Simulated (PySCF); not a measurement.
Gas-phase reaction: 3 C2HF3 + 4 CH4 = 4 CH3CHF2 + CH2CHF

Energies from PySCF, thermal terms from the rigid-rotor harmonic-oscillator model, ideal gas at 1 bar. † marks an energy on the PBE0/def2-TZVP geometry and frequencies. CCSD(T) freezes the core. All species are closed-shell singlets. B3LYP is the form with VWN-RPA correlation. CCSD(T) isn't extrapolated to the basis-set limit; its ΔH°(298 K) is -364.7 kJ in def2-SVP and -366.2 kJ in def2-TZVPP. The harmonic model lacks anharmonicity and excited electronic states, which grow with temperature; levels with a mode under 35 cm⁻¹ are left out. Internal rotation in CH3CHF2 is treated as a harmonic vibration of one conformer, which makes the entropy rough.

ΔH° and ΔS° at 298 K: B3LYP/def2-TZVP† -315 kJ, -243 J/K; BLYP/def2-TZVP† -271 kJ, -243 J/K; CCSD(T)/def2-SVP† -365 kJ, -243 J/K; CCSD(T)/def2-TZVPP† -366 kJ, -243 J/K.

**Question.** With the heat capacities included, give log10 K (1 bar) at 600, 1000, 1800, 2000, 2500 K from B3LYP/def2-TZVP†, BLYP/def2-TZVP†, CCSD(T)/def2-SVP†, CCSD(T)/def2-TZVPP†.

**Answer.** 
```json
[
 {"T (K)": "600", "B3LYP/def2-TZVP†": "14.6", "BLYP/def2-TZVP†": "10.8", "CCSD(T)/def2-SVP†": "18.9", "CCSD(T)/def2-TZVPP†": "19.0"},
 {"T (K)": "1000", "B3LYP/def2-TZVP†": "3.6", "BLYP/def2-TZVP†": "1.3", "CCSD(T)/def2-SVP†": "6.2", "CCSD(T)/def2-TZVPP†": "6.3"},
 {"T (K)": "1800", "B3LYP/def2-TZVP†": "-3.4", "BLYP/def2-TZVP†": "-4.6", "CCSD(T)/def2-SVP†": "-1.9", "CCSD(T)/def2-TZVPP†": "-1.9"},
 {"T (K)": "2000", "B3LYP/def2-TZVP†": "-4.2", "BLYP/def2-TZVP†": "-5.3", "CCSD(T)/def2-SVP†": "-2.9", "CCSD(T)/def2-TZVPP†": "-2.8"},
 {"T (K)": "2500", "B3LYP/def2-TZVP†": "-5.6", "BLYP/def2-TZVP†": "-6.5", "CCSD(T)/def2-SVP†": "-4.6", "CCSD(T)/def2-TZVPP†": "-4.5"}
]
```
